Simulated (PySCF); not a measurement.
C4H7NO.
Numbering: `[H]/[N:4]=[CH:3]\[C:2](=[CH2:1])[O:5][CH3:6]` (hydrogens: H7, H8 on C1; H9 on C3; H10 on N4; H11, H12, H13 on C6)

Geometry (PBE0-D3(BJ)/def2-SVP, Å), atoms numbered from 1 in this order:
```
atom  x, y, z in Å
C1    -0.1305    1.5205   -0.5895
C2    -0.3963    0.3160   -0.0553
C3    -1.7622   -0.2524   -0.0648
N4    -2.1005   -1.3811    0.4022
O5     0.4854   -0.5119    0.5331
C6     1.8254   -0.1099    0.6030
H7     0.8621    1.9704   -0.6024
H8    -0.9490    2.0859   -1.0362
H9    -2.5286    0.3893   -0.5285
H10   -1.2677   -1.8407    0.7921
H11    2.3753   -0.9158    1.1046
H12    2.2502    0.0484   -0.4037
H13    1.9357    0.8219    1.1851
```

All values: B3LYP/def2-SVPD (PySCF, non-relativistic), on one gas-phase PBE0-D3(BJ)/def2-SVP geometry that isn't relaxed in the solvent. The solvent is an IEF-PCM continuum (van der Waals radii × 1.2). Only the electrostatic response of the medium enters.

Gas phase at B3LYP/def2-SVPD: HOMO -6.99 eV, LUMO -1.41 eV, dipole 3.71 D.

Q: What does the continuum do to the energy, the frontier levels and the dipole at B3LYP/def2-SVPD in tetrahydrofuran and acetonitrile?

A: 
```
        solvent      ε  E(solvent) − E(gas) (kJ/mol)  polarisation term (kJ/mol)  distortion of the solute (kJ/mol)  HOMO (eV)  LUMO (eV)  dipole (D)
tetrahydrofuran  7.426                        -21.58                      -25.34                               3.76      -6.88      -1.44        4.72
   acetonitrile  35.69                        -26.05                      -31.62                               5.57      -6.87      -1.46        4.94
```

The first energy column is the sum of the next two and covers electrostatics alone. From tetrahydrofuran to acetonitrile the lowering changes by a factor 1.21, Onsager's factor (ε − 1)/(2ε + 1) by 1.18 and ε itself by 4.8.

Q: Which radius a makes the point-dipole formula ΔE = −[(ε − 1)/(2ε + 1)]·μ²/a³ give the value in acetonitrile, with the gas-phase dipole?

A: μ = 1.458 au and |ΔE| = 0.00992 Eh give a = 2.48 Å; the farthest nucleus lies 2.76 Å from the centroid of the nuclei, so such a sphere wouldn't even hold the nuclei. The formula assumes a rigid point dipole at the centre of a sphere.

Q: Give the dipole vector in the frame of the coordinates (D, pointing from negative to positive charge), gas and acetonitrile.

A: Gas (3.18, 1.89, -0.26), solvent (4.06, 2.77, -0.51). Its length changes by +33 % and its direction by 4°.

Q: How does the static polarisability (B3LYP/def2-SVPD, frozen core, with the continuum's full static response) change?

A: 
```tsv
medium	isotropic (au)	principal values (au)	⟨r²⟩ of the electrons (bohr²)
gas	64.6	43.8, 66.8, 83.3	617.5
tetrahydrofuran	83.6	55.8, 81.9, 113.1	617.6
acetonitrile	88.4	59.5, 85.1, 120.5	617.6
```

The isotropic value in acetonitrile is 1.37 times the gas-phase one; no cavity-field correction is applied. ⟨r²⟩ is taken about the centre of nuclear charge.

Run times: 3 timed runs behind this (TDDFT B3LYP/def2-SVPD; inputs of 13 atoms) took 14 to 18 s of wall time each, on one thread of AMD EPYC 7B13. The hosts were shared with other jobs.
